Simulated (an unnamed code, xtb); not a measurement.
## Ranking isomers of C4H6O

10 gas-phase structures of C4H6O, from a drawn sample of its isomers (lower ones may exist). Each was relaxed with GFN2-xTB; where two conformers were screened, the lower at r2SCAN-D4/def2-SVP//GFN2-xTB is listed:

A. `O[C@@H]1C=CC1`, a singlet
B. `O[C@]12C[C@H]1C2`, a singlet
C. `C=C=CCO`, a singlet
D. `C/C=C/C=O`, a singlet
E. `C=C(C)C=O`, a singlet
F. `O=CC1CC1`, a singlet
G. `C=COC=C`, a singlet
H. `C=C[C@@H]1CO1`, a singlet
I. `CCC=C=O`, a singlet
J. `CC(C)=C=O`, a singlet

**Question.** Which do you expect lowest at r2SCAN-D4/def2-SVP//GFN2-xTB, and how would the others follow?

**Answer.** Calculated order at r2SCAN-D4/def2-SVP//GFN2-xTB: E (0.0), D (0.2), J (1.5), I (2.5), F (5.9), G (23.2), A (27.0), H (29.3), C (32.0), B (39.6) kcal/mol. Less than 1 kcal/mol parts E and D, so the order within that pair means little.

Energies above the lowest of each column, in kcal/mol; the last columns are at r2SCAN-D4/def2-SVP geometries and were run for some of them only (a dash: not run or not comparable):

```json
{"structure": "E", "GFN2-xTB": "8.7", "HF/STO-3G": "2.6", "r2SCAN-D4/def2-SVP//GFN2-xTB": "0.0", "r2SCAN-D4/def2-SVP": "0.0", "CCSD(T)/def2-SVP + ΔMP2/def2-TZVPP": "0.0"}
{"structure": "D", "GFN2-xTB": "7.4", "HF/STO-3G": "2.1", "r2SCAN-D4/def2-SVP//GFN2-xTB": "0.2", "r2SCAN-D4/def2-SVP": "0.2", "CCSD(T)/def2-SVP + ΔMP2/def2-TZVPP": "0.9"}
{"structure": "J", "GFN2-xTB": "0.0", "HF/STO-3G": "0.0", "r2SCAN-D4/def2-SVP//GFN2-xTB": "1.5", "r2SCAN-D4/def2-SVP": "1.3", "CCSD(T)/def2-SVP + ΔMP2/def2-TZVPP": "4.5"}
{"structure": "I", "GFN2-xTB": "0.8", "HF/STO-3G": "1.8", "r2SCAN-D4/def2-SVP//GFN2-xTB": "2.5", "r2SCAN-D4/def2-SVP": "2.2", "CCSD(T)/def2-SVP + ΔMP2/def2-TZVPP": "5.1"}
{"structure": "F", "GFN2-xTB": "5.7", "HF/STO-3G": "1.5", "r2SCAN-D4/def2-SVP//GFN2-xTB": "5.9", "r2SCAN-D4/def2-SVP": "6.1", "CCSD(T)/def2-SVP + ΔMP2/def2-TZVPP": "9.4"}
{"structure": "G", "GFN2-xTB": "16.9", "HF/STO-3G": "22.2", "r2SCAN-D4/def2-SVP//GFN2-xTB": "23.2", "r2SCAN-D4/def2-SVP": "23.2", "CCSD(T)/def2-SVP + ΔMP2/def2-TZVPP": "23.1"}
{"structure": "A", "GFN2-xTB": "17.1", "HF/STO-3G": "12.3", "r2SCAN-D4/def2-SVP//GFN2-xTB": "27.0", "r2SCAN-D4/def2-SVP": "26.8", "CCSD(T)/def2-SVP + ΔMP2/def2-TZVPP": "24.3"}
{"structure": "H", "GFN2-xTB": "15.9", "HF/STO-3G": "14.9", "r2SCAN-D4/def2-SVP//GFN2-xTB": "29.3", "r2SCAN-D4/def2-SVP": "–", "CCSD(T)/def2-SVP + ΔMP2/def2-TZVPP": "–"}
{"structure": "C", "GFN2-xTB": "30.1", "HF/STO-3G": "37.4", "r2SCAN-D4/def2-SVP//GFN2-xTB": "32.0", "r2SCAN-D4/def2-SVP": "–", "CCSD(T)/def2-SVP + ΔMP2/def2-TZVPP": "–"}
{"structure": "B", "GFN2-xTB": "30.4", "HF/STO-3G": "34.6", "r2SCAN-D4/def2-SVP//GFN2-xTB": "39.6", "r2SCAN-D4/def2-SVP": "–", "CCSD(T)/def2-SVP + ΔMP2/def2-TZVPP": "–"}
```

CCSD(T)/def2-SVP + ΔMP2/def2-TZVPP puts E lowest of those it was run on, with D within 1 kcal/mol; GFN2-xTB picks J, HF/STO-3G picks J. Flexible structures stand in one conformer each, not always the lowest. Frequencies (r2SCAN-D4/def2-SVP) were run for A, D, E, F, G, I, J alone. The ΔMP2 step shifts differences by up to 5.2 kcal/mol, which makes them less sure. ΔMP2 is the change of the MP2 energy from the smaller to the larger basis.

Over these structures GFN2-xTB departs from r2SCAN-D4/def2-SVP//GFN2-xTB by 5.5 kcal/mol on average once a common shift is removed. The r2SCAN-D4/def2-SVP//GFN2-xTB energy: about 1 s on a shared host (unnamed code, xtb 6.7.1).

Hardware for the timed runs behind this: 4 threads of Arm Neoverse V1. The machines were shared with other jobs. The unnamed code was a development build.
